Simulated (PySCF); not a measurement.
Consider isoxazole, `c1cnoc1` (C3H3NO). Non-hydrogen atoms are numbered in `[cH:1]1[cH:2][n:3][o:4][cH:5]1`. These are map numbers, not IUPAC locants.

These are calculated values, ωB97X-D3(BJ)/def2-TZVP in PySCF (grid level 2) at geometries from PBE0-D3(BJ)/def2-SVP. Zero-point and thermal terms (298.15 K, 1 bar) come from unscaled PBE0-D3(BJ)/def2-SVP harmonic frequencies, with soft modes damped to free rotors in the entropy.

(1) Rank these of its sites by proton affinity, highest first.
A. N3 (pyridine-type nitrogen)
B. O4 (ring oxygen)

(2) For N3 (pyridine-type nitrogen), what are ΔE (electronic) and ΔG(298 K) of removing the proton again?

Results:

(1) A (861 kJ/mol), B (682 kJ/mol).

(2) ΔE = 890 and ΔG = 829 kJ/mol, beside ΔH = 861 kJ/mol. The protonated species is `c1c[nH+]oc1`.

---

Consider ethenethione, `C=C=S` (C2H2S). Numbering: `[CH2:1]=[C:2]=[S:3]`

Energies: ωB97X-D3(BJ)/def2-TZVP (PySCF, density fitting, integration grid level 2) on PBE0-D3(BJ)/def2-SVP structures. Zero-point and thermal terms (298.15 K, 1 bar) come from unscaled PBE0-D3(BJ)/def2-SVP harmonic frequencies, with soft modes damped to free rotors in the entropy.

(1) Rank these of its sites by proton affinity, highest first.
A. C1 (alkene carbon)
B. S3 (thiocarbonyl sulfur)

(2) For S3 (thiocarbonyl sulfur), what are ΔE (electronic) and ΔG(298 K) of removing the proton again?

## Answers

(1) A (847 kJ/mol), B (757 kJ/mol).

(2) ΔE = 776 and ΔG = 729 kJ/mol, beside ΔH = 757 kJ/mol. The protonated species is `C=C=[SH+]`.

Known limits: protonation at a multiple bond is drawn as the open cation; a hydrogen-bridged form may lie lower, and the ion may have rearranged by a hydride shift.

---

Consider `COC(C)=S` (C3H6OS). Atom numbers as in the mapped SMILES `[CH3:1][O:2][C:3]([CH3:4])=[S:5]`.

Level of theory: ωB97X-D3(BJ)/def2-TZVP single points in PySCF, grid level 2; every species was optimised with PBE0-D3(BJ)/def2-SVP. Zero-point and thermal terms (298.15 K, 1 bar) come from unscaled PBE0-D3(BJ)/def2-SVP harmonic frequencies, with soft modes damped to free rotors in the entropy.

(1) Rank these of its sites by proton affinity, highest first.
A. S5 (thiocarbonyl sulfur)
B. O2 (ether oxygen)

(2) For S5 (thiocarbonyl sulfur), what are ΔE (electronic) and ΔG(298 K) of removing the proton again?

Results:

(1) A (867 kJ/mol), B (731 kJ/mol).

(2) ΔE = 887 and ΔG = 838 kJ/mol, beside ΔH = 867 kJ/mol. The protonated species is `COC(C)=[SH+]`.

Time and hardware: 3 timed runs behind this (inputs of 5 to 11 atoms) took 67 s to 9.4 min of wall time each, on one thread of Arm Neoverse V1 or Arm Neoverse V2. The hosts were shared with other jobs.
